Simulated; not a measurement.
Program: an electronic-structure code. Geometries: PBE0-D4/def2-TZVP. ΔE: electronic, gas phase. CCSD(T)/CBS adds triple-zeta CCSD(T) − MP2 to the extrapolated MP2 energy (def2 sets, frozen cores). This one scheme is used for every species. Functionals use def2-TZVPP. HSE06 is defined as in plane-wave codes. Each species was taken in one conformer, which may not be the lowest.

`CC1=C(F)C1` + NH₃ → `NC1=C(F)C1` + CH₄  (substitution at a C–C bond)

(1) Is it downhill or uphill in electronic energy at CCSD(T)/CBS, and by how much? (Best estimate.)

(2) What do these levels give: HSE06-D4, CAM-B3LYP-D4, ωB97X-V, HF/CBS(def2), MP2/CBS(def2), CCSD/CBS(def2)? (An estimate is asked.)

Largest T1 diagnostic among the species: 0.012.

## Answers

(1) The program gave: Uphill: ΔE = +25.8 kJ/mol.

(2) The program gave: HSE06-D4 15.1, CAM-B3LYP-D4 15.6, ωB97X-V 18.1, HF/CBS(def2) 22.2, MP2/CBS(def2) 26.5, CCSD/CBS(def2) 26.3 kJ/mol.

From BLYP to BHLYP (50 % exact exchange), in def2-TZVPP and without D4, ΔE moves by +5.2 kJ/mol. Leaving LDA and LC-ωPBE aside and taking each functional with its dispersion term where it has one, the values, not all of them listed here, spread over 8.0 kJ/mol, from PBE-D4 to ωB97M-V. LDA lies −5.2 kJ/mol from PBE without D4.

Wall times of runs on species here (4 to 10 atoms): PBE0-D4/def2-TZVPP single point (4 runs), 0.25 to 3.3 s each; PBE0-D4/def2-TZVP vibrational analysis (4 runs), 1.7 s to 3.1 min each. They ran on 2 threads of various AMD EPYC and Arm Neoverse processors (where recorded). Some hosts were shared with other jobs. The program was a development build.
